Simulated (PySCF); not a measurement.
Numbering as in the mapped SMILES `[CH2:1]=[CH:2][PH:3][CH3:4]`. Each H is labelled by its parent atom. Ha(C1) is cis to P3; Hb(C1) is trans to P3.

Theory: NMR shieldings at B97-2/pcSseg-2/GIAO, structure optimised with PBE0-D3(BJ)/def2-TZVP, in PySCF (one conformer, equivalent nuclei averaged, non-relativistic Hamiltonian, no solvent model).

**Question.** Predict the 2D correlation tables (HSQC, COSY, HMBC).

**Answer.** 

HSQC (one-bond C–H):
```tsv
δH	δC
6.50 (H(C2))	148.7 (C2)
5.93 (Ha(C1))	129.4 (C1)
5.78 (Hb(C1))	129.4 (C1)
1.17 (H(C4))	9.5 (C4)
```

COSY cross peaks (H two or three bonds apart, from the bond graph; peaks can be absent where the dihedral angle is near 90°):
```tsv
δH	δH
6.50 (H(C2))	5.93 (Ha(C1))
6.50 (H(C2))	5.78 (Hb(C1))
6.50 (H(C2))	4.17 (H(P3))
5.93 (Ha(C1))	5.78 (Hb(C1))
4.17 (H(P3))	1.17 (H(C4))
```

HMBC (two and three bonds, from the bond graph):
```tsv
δH	δC
6.50 (H(C2))	129.4 (C1), 9.5 (C4)
5.93 (Ha(C1))	148.7 (C2)
5.78 (Hb(C1))	148.7 (C2)
4.17 (H(P3))	148.7 (C2), 129.4 (C1), 9.5 (C4)
1.17 (H(C4))	148.7 (C2)
```

δ = σ(ref) − σ, references computed at the same level: 1H (σref 31.64), 13C (σref 185.38) vs TMS.

Short H···H contacts in this conformer between protons four or more bonds apart (candidates for NOE cross peaks, intensity ∝ r⁻⁶): Ha(C1)···H(P3) 2.49 Å.

Shifts are as computed. Against solution values, carbons near 30 ppm lie about +3 ppm off and those near 130 ppm about +7 ppm. Of 1211 compounds with measured shifts, 218 miss one by over three times the rms of a fit or turn the order of signals round; such compounds aren't used in these exercises.

The B97-2/pcSseg-2 NMR shielding run behind this (11 atoms in its input) took 39 s of wall time on one thread of Arm Neoverse N1, with a peak memory of 0.98 GiB. The host was shared with other jobs.
